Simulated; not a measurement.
Born–Oppenheimer molecular dynamics of ClH4NSi (7 atoms, charge 0, multiplicity 1). It starts at the highest image of a converged band, a first-order saddle point between two minima.

Computed with RKS LDA/def2-SVP.

- ensemble: NVE (velocity Verlet)
- time step: 0.5 fs
- steps asked: 200
- starting velocities drawn for: 300 K
- seed: 8558

Frames 2.5 fs apart, positions in Å, forces in eV/Å.

Velocities at 25 fs (Å/ps):

```
Si 2.57 -1.24 0.21
H -15.26 -10.18 -11.28
Cl -3.59 1.47 -0.31
N 4.60 -1.01 -0.79
H -8.07 5.81 -2.33
H 9.04 -8.51 8.27
H 5.25 9.57 21.36
```

```xyz
7
Properties=species:S:1:pos:R:3:forces:R:3 time_fs=25 energy_less_start_eV=0.066 T=198
Si -0.390 0.106 0.499 0.01 0.03 -0.35
H 0.998 0.058 1.315 0.09 0.14 0.46
Cl 2.164 -0.196 0.283 0.17 -0.02 -0.06
N -0.841 1.402 -0.510 0.10 -0.39 -0.55
H -0.769 1.371 -1.545 -0.19 -0.03 0.52
H -0.861 2.347 -0.149 0.01 0.58 0.14
H -0.507 -1.082 -0.397 -0.19 -0.30 -0.17
7
Properties=species:S:1:pos:R:3:forces:R:3 time_fs=27.5 energy_less_start_eV=0.101 T=145
Si -0.384 0.103 0.499 -0.12 0.50 -0.27
H 0.965 0.038 1.305 0.26 0.21 0.79
Cl 2.156 -0.192 0.282 0.25 -0.07 -0.17
N -0.830 1.399 -0.513 0.01 0.03 0.25
H -0.795 1.384 -1.538 -0.11 -0.06 0.03
H -0.838 2.343 -0.124 0.00 0.20 -0.07
H -0.501 -1.073 -0.353 -0.29 -0.82 -0.56
7
Properties=species:S:1:pos:R:3:forces:R:3 time_fs=30 energy_less_start_eV=0.071 T=191
Si -0.377 0.101 0.498 0.05 0.11 -0.52
H 0.945 0.030 1.340 0.16 0.24 0.71
Cl 2.147 -0.188 0.281 0.19 -0.08 -0.14
N -0.818 1.396 -0.515 -0.03 0.73 1.11
H -0.827 1.394 -1.529 -0.08 -0.09 -0.47
H -0.815 2.350 -0.105 -0.01 -0.46 -0.39
H -0.511 -1.109 -0.340 -0.28 -0.46 -0.31
7
Properties=species:S:1:pos:R:3:forces:R:3 time_fs=32.5 energy_less_start_eV=0.014 T=279
Si -0.371 0.099 0.497 0.53 -0.71 -0.74
H 0.934 0.036 1.415 -0.21 0.24 0.27
Cl 2.139 -0.185 0.279 0.02 -0.05 -0.03
N -0.806 1.395 -0.512 -0.11 0.27 0.20
H -0.863 1.398 -1.541 -0.02 -0.12 0.24
H -0.793 2.336 -0.106 -0.02 0.07 -0.16
H -0.538 -1.170 -0.344 -0.19 0.31 0.22
7
Properties=species:S:1:pos:R:3:forces:R:3 time_fs=35 energy_less_start_eV=0.002 T=297
Si -0.364 0.096 0.494 1.14 -1.14 -0.66
H 0.910 0.057 1.507 -0.67 0.22 -0.19
Cl 2.131 -0.182 0.278 -0.18 -0.03 0.04
N -0.795 1.396 -0.509 -0.23 -0.29 -0.35
H -0.900 1.395 -1.541 0.05 -0.16 0.54
H -0.771 2.327 -0.116 0.00 0.65 0.12
H -0.576 -1.215 -0.335 -0.11 0.74 0.51
7
Properties=species:S:1:pos:R:3:forces:R:3 time_fs=37.5 energy_less_start_eV=-0.093 T=446
Si -0.354 0.090 0.489 1.78 -0.94 -0.43
H 0.846 0.091 1.589 -1.06 0.21 -0.37
Cl 2.123 -0.178 0.277 -0.40 -0.02 -0.03
N -0.785 1.396 -0.507 -0.19 0.42 0.73
H -0.935 1.383 -1.514 -0.03 -0.18 -0.22
H -0.750 2.349 -0.122 0.01 -0.10 -0.14
H -0.621 -1.218 -0.298 -0.11 0.61 0.46
7
Properties=species:S:1:pos:R:3:forces:R:3 time_fs=40 energy_less_start_eV=-0.317 T=792
Si -0.340 0.083 0.484 2.47 -0.17 -0.34
H 0.719 0.137 1.651 -1.25 0.21 -0.12
Cl 2.114 -0.175 0.275 -0.70 -0.04 -0.19
N -0.776 1.397 -0.501 -0.21 0.69 1.07
H -0.972 1.360 -1.498 -0.07 -0.17 -0.33
H -0.728 2.367 -0.136 0.03 -0.49 -0.26
H -0.674 -1.188 -0.235 -0.26 -0.04 0.16
7
Properties=species:S:1:pos:R:3:forces:R:3 time_fs=42.5 energy_less_start_eV=-0.675 T=1345
Si -0.321 0.075 0.478 3.06 0.62 -0.83
H 0.520 0.197 1.708 -1.07 0.25 0.64
Cl 2.103 -0.172 0.273 -1.17 -0.06 -0.30
N -0.767 1.401 -0.492 -0.52 -0.31 0.06
H -1.011 1.328 -1.495 0.09 -0.07 0.50
H -0.703 2.362 -0.163 0.11 0.26 0.03
H -0.743 -1.160 -0.162 -0.49 -0.71 -0.10
7
Properties=species:S:1:pos:R:3:forces:R:3 time_fs=45 energy_less_start_eV=-1.211 T=2174
Si -0.295 0.068 0.470 3.46 0.57 -1.32
H 0.256 0.271 1.802 -0.94 0.25 1.02
Cl 2.091 -0.169 0.271 -1.77 -0.06 -0.24
N -0.761 1.404 -0.482 -0.60 -0.76 0.02
H -1.046 1.292 -1.468 0.08 0.04 0.40
H -0.672 2.370 -0.189 0.16 0.42 0.10
H -0.840 -1.169 -0.093 -0.40 -0.45 0.03
7
Properties=species:S:1:pos:R:3:forces:R:3 time_fs=47.5 energy_less_start_eV=-1.742 T=2992
Si -0.263 0.063 0.459 3.07 0.24 0.16
H -0.065 0.358 1.948 -0.76 -0.12 -0.49
Cl 2.076 -0.166 0.269 -2.22 -0.06 -0.07
N -0.757 1.405 -0.472 -0.22 -0.04 0.79
H -1.077 1.258 -1.422 -0.16 0.07 -0.46
H -0.633 2.397 -0.212 0.07 -0.50 -0.12
H -0.959 -1.203 -0.022 0.21 0.40 0.19
7
Properties=species:S:1:pos:R:3:forces:R:3 time_fs=50 energy_less_start_eV=-1.737 T=2986
Si -0.223 0.058 0.449 1.32 0.33 1.88
H -0.426 0.438 2.064 0.30 -0.59 -1.94
Cl 2.057 -0.163 0.266 -2.31 -0.06 0.12
N -0.755 1.404 -0.459 -0.19 -0.27 0.15
H -1.115 1.228 -1.397 -0.01 0.21 -0.22
H -0.588 2.399 -0.239 0.04 -0.48 -0.07
H -1.064 -1.215 0.058 0.84 0.86 0.08
7
Properties=species:S:1:pos:R:3:forces:R:3 time_fs=52.5 energy_less_start_eV=-1.398 T=2463
Si -0.181 0.054 0.443 -0.51 0.69 2.44
H -0.769 0.484 2.071 1.44 -0.74 -2.07
Cl 2.034 -0.160 0.263 -2.07 -0.10 0.26
N -0.753 1.402 -0.445 -0.46 -1.24 -0.91
H -1.153 1.212 -1.383 0.32 0.36 0.39
H -0.540 2.377 -0.271 0.17 0.35 0.12
H -1.121 -1.179 0.143 1.12 0.69 -0.22
```

Of the whole run (100 fs, mean temperature of the second half 2011 K): The conserved energy stayed within 0.48 meV per atom of its start (net change 0.14 meV per atom), so the integration is sound. The kinetic energy rose, since the run started high on the potential surface and went downhill. A run of 0.1 ps of so small a system gives no equilibrium averages. The orbitals stay closed-shell, which can raise the energy where a bond breaks towards radicals; this wasn't checked here.

Time of the run: 5.2 min on 1 thread of Arm Neoverse N1, on a shared host, peak memory 0.11 GiB.
